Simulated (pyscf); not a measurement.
Single points on ωB97X-D3(BJ)/def2-SVP structures (PySCF, gas phase).

Estimate by transition-state theory the rate constant of TeH₂ (SMILES [TeH2]) + H₃C–Al(CH₃)–CH₃ (SMILES [CH3][Al]([CH3])[CH3]) -> H₃C–Al(CH₃)–TeH (SMILES [CH3][Al]([CH3])[TeH]) + CH₄ (SMILES C) (singlet surface; H–Te, Al–C broken, Al–Te, C–H formed) at 1200 K, with ωB97M-D3(BJ)/def2-TZVP energies (ideal gas, 1 atm, RRHO with modes under 100 cm⁻¹ raised to 100, one conformer, R ln 2 for chiral ones without a mode under 150 cm⁻¹; no tunnelling).

The electronic barrier is 6.9 kcal/mol and the thermal terms add +46.0, so ΔG‡ = 53.0 kcal/mol. With k_BT/h = 2.50e+13 s⁻¹ and RT = 2.385 kcal/mol, and a volume of 1.64e-19 cm³ per molecule at 1 atm, k = 9.2e-16 cm³ molecule⁻¹ s⁻¹. Wigner's tunnelling factor for 918i cm⁻¹ would be 1.05. A shift of 1 kcal/mol in the barrier changes k by a factor 1.5. On the reactant side the descent ends in an adduct with a Al–Te contact, 14.4 kcal/mol under the separated species and 15.3 kcal/mol under the saddle at ωB97X-D3(BJ)/def2-TZVP. What is counted as formed (Al–Te) is already present as a longer contact in the reactant adduct; forming that adduct is a step of its own. At ωB97X-D3(BJ)/def2-TZVP the barrier from the zero used here is 0.9 kcal/mol. This is the saddle that the search found; another between the same sides may lie lower. Elements past Kr carry the def2 core potentials, without spin-orbit coupling.
